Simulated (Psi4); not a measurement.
# CH5BO (BH2(OMe)) at HF/aug-cc-pVDZ

What is the vertical singlet–triplet gap of CH5BO (BH2(OMe)) at HF/aug-cc-pVDZ? 

Program for the calculation: Psi4 1.11.

## Step 1: The system as given

CH5BO: 8 atoms, total charge 0, spin state singlet. SMILES: `[H]B([H])OC`. The coordinates come from a GFN2-xTB relaxation.

Bond lengths: B1–O4 1.321 Å, O4–C5 1.404 Å, B1–H2 1.183 Å, B1–H3 1.172 Å, C5–H6 1.092 Å, C5–H7 1.093 Å, C5–H8 1.094 Å. Angles: B1–O4–C5 124.9°, H2–B1–O4 122.5°, H3–B1–O4 115.3°, O4–C5–H6 108.6°, O4–C5–H7 108.8°, O4–C5–H8 111.9°, H2–B1–H3 122.2°, H6–C5–H7 108.8°, H6–C5–H8 109.5°, H7–C5–H8 109.3°.

## Step 2: Energy and gradient at HF/aug-cc-pVDZ

input.dat reads:

```
memory 1600 MB

molecule system {
  0 1
  B      0.82318360     1.90157471     1.49420645
  H      2.96550941     1.45764025     1.03902812
  H      0.22194833     3.54837654     2.84800624
  O     -1.05669705     0.58660878     0.51166225
  C     -0.77238776    -1.46529364    -1.14702596
  H     -1.89783305    -1.10448823    -2.83959696
  H     -1.48660975    -3.16933527    -0.22412152
  H      1.20286737    -1.75508314    -1.68217750
  units au
  symmetry c1
  no_reorient
  no_com
}

set {
  basis aug-cc-pVDZ
  puream true
  e_convergence 1e-09
  d_convergence 1e-08
  scf_type pk
}

e, wfn = gradient("scf", return_wfn=True)
```

Launch:

```
$ psi4 -n 1 input.dat output.dat
```

output.dat:

```text
[...]
  Running in c1 symmetry.
[...]
  Nuclear repulsion =   70.900486189169953
[...]
  Multiplicity = 1
[...]
  Nalpha       = 12
  Nbeta        = 12
[...]
    Number of basis functions: 114
[...]
   @RHF iter   1:  -140.28418084936413   -8.23532e-01   3.32136e-03 DIIS/ADIIS
[...]
   @RHF iter  11:  -140.36009635430011   -3.63798e-12   3.20345e-09 DIIS
[...]
    Orbital Energies [Eh]
    ---------------------
    Doubly Occupied:
       1A    -20.581624     2A    -11.292128     3A     -7.615413
       4A     -1.395253     5A     -0.955899     6A     -0.738113
       7A     -0.654148     8A     -0.641941     9A     -0.597471
      10A     -0.519421    11A     -0.479609    12A     -0.449331
[...]
  @RHF Final Energy:  -140.36009635430011
   => Energetics <=
    Nuclear Repulsion Energy =             70.9004861891699534
    One-Electron Energy =                -330.6804632522511156
    Two-Electron Energy =                 119.4198807087810508
    Total Energy =                       -140.3600963543001114
[...]
 Multipole Moments:
 ------------------------------------------------------------------------------------
     Multipole            Electronic (a.u.)      Nuclear  (a.u.)        Total (a.u.)
 ------------------------------------------------------------------------------------
 L = 1.  Multiply by 2.5417464519 to convert [e a0] to [Debye]
 Dipole X            :          8.1174843           -7.9661026            0.1513817
 Dipole Y            :         -4.8731775            4.3860921           -0.4870854
 Dipole Z            :         -4.2184897            3.8233129           -0.3951768
 Magnitude           :                                                    0.6452389
[...]
  -Total Gradient:
     Atom            X                  Y                   Z
    ------   -----------------  -----------------  -----------------
       1       -0.004189226430    -0.004579420621    -0.003164050249
       2       -0.009439752026     0.003675012632     0.003398495864
       3        0.000708014889    -0.011213984752    -0.009274121748
       4        0.013877251547     0.010143140153     0.007875205924
       5       -0.000099765757     0.004440736374     0.002676498280
       6       -0.002007466305     0.000729995195    -0.002223833820
       7       -0.001187959551    -0.002114946247     0.001824590020
       8        0.002338903632    -0.001080532734    -0.001112784270
[...]
```

It took 20 s on 1 thread of Intel Xeon Platinum 8259CL at 2.50GHz (Skylake/Cascade Lake), shared host; peak memory 0.52 GiB.

## Step 3: The triplet

calc.dat reads:

```
memory 1.6 GB

molecule {
  0 3
  B      0.435610     1.006270     0.790700
  H      1.569280     0.771350     0.549830
  H      0.117450     1.877720     1.507100
  O     -0.559180     0.310420     0.270760
  C     -0.408730    -0.775400    -0.606980
  H     -1.004290    -0.584470    -1.502650
  H     -0.786680    -1.677140    -0.118600
  H      0.636530    -0.928750    -0.890170
  symmetry c1
  no_reorient
  no_com
}

set globals {
  reference uhf
  puream true
  e_convergence 1e-09
  d_convergence 1e-08
  scf_type pk
  maxiter 200
}

e, wfn = gradient('scf/aug-cc-pVDZ', return_wfn=True)
oeprop(wfn, 'QUADRUPOLE', 'DIPOLE', 'LOWDIN_CHARGES', title='SCF')
```

Launch:

```
$ psi4 -i calc.dat -o calc.out -n 1
```

calc.out, shortened:

```text
[...]
  Running in c1 symmetry.
[...]
  Nuclear repulsion =   70.900486154838845
[...]
  Multiplicity = 3
[...]
  Nalpha       = 13
  Nbeta        = 11
[...]
    Number of basis functions: 114
[...]
   @UHF iter   1:  -140.03864164591454   -5.77993e-01   3.33695e-03 DIIS/ADIIS
[...]
   @UHF iter  19:  -140.12510398472210   -1.64562e-11   8.45067e-09 DIIS
[...]
   @S^2 Observed:                2.019896341E+00
[...]
  @UHF Final Energy:  -140.12510398472210
   => Energetics <=
    Nuclear Repulsion Energy =             70.9004861548388448
    One-Electron Energy =                -330.2012990121229450
    Two-Electron Energy =                 119.1757088725619838
    Total Energy =                       -140.1251039847221023
  UHF NO Occupations:
  HONO-2 :   11  A 1.9941225
  HONO-1 :   12  A 1.0000000
[...]
  -Total Gradient:
     Atom            X                  Y                   Z
    ------   -----------------  -----------------  -----------------
       1        0.035489162110     0.020582289798     0.013914982411
       2       -0.039339945314    -0.009653296915    -0.006007609842
       3       -0.014137675568    -0.037615341250    -0.029397957370
       4        0.008003994893     0.017813197855     0.015357025540
       5        0.010824578984     0.011388458257     0.007383111632
       6       -0.002965740755     0.000755041420    -0.001753991794
       7       -0.002393548296    -0.001769462496     0.001559996724
       8        0.004519173948    -0.001500886669    -0.001055557302
[...]
 Multipole Moments:
 ------------------------------------------------------------------------------------
     Multipole            Electronic (a.u.)      Nuclear  (a.u.)        Total (a.u.)
 ------------------------------------------------------------------------------------
 L = 1.  Multiply by 2.5417464519 to convert [e a0] to [Debye]
 Dipole X            :          8.0520806           -7.9661027            0.0859779
 Dipole Y            :         -4.8845696            4.3860921           -0.4984774
 Dipole Z            :         -4.2364610            3.8233128           -0.4131482
 Magnitude           :                                                    0.6531182
 L = 2.  Multiply by 1.3450342976 to convert [e a0^2] to [Debye ang]
 Quadrupole XX       :        -46.9657013           32.0026985          -14.9630028
 Quadrupole XY       :        -19.5548457           19.4652014           -0.0896443
[...]
```

Run time: 20 s. Hardware: 1 thread of Intel Xeon Platinum 8259CL at 2.50GHz (Skylake/Cascade Lake), shared host; peak memory 0.53 GiB.

## Step 4: Results

At HF/aug-cc-pVDZ:

```
                                        quantity          value
                           singlet: total energy  -140.36010 Eh
                          singlet: dipole moment         1.64 D
                            singlet: HOMO energy      -12.23 eV
                            singlet: LUMO energy        0.98 eV
                          singlet: HOMO–LUMO gap       13.21 eV
               singlet: largest force on an atom     0.972 eV/Å
                           triplet: total energy  -140.12510 Eh
                          triplet: dipole moment         1.66 D
     triplet: HOMO energy (highest over α and β)       -5.62 eV
      triplet: LUMO energy (lowest over α and β)       -2.66 eV
                                   triplet: ⟨S²⟩          2.020
               triplet: largest force on an atom     2.560 eV/Å
vertical energy of the triplet above the singlet       6.394 eV
```

At this shape the triplet lies 6.39 eV (147 kcal/mol) above the singlet. The largest force (singlet) is 0.97 eV/Å: the shape isn't a stationary point for this species at this level.
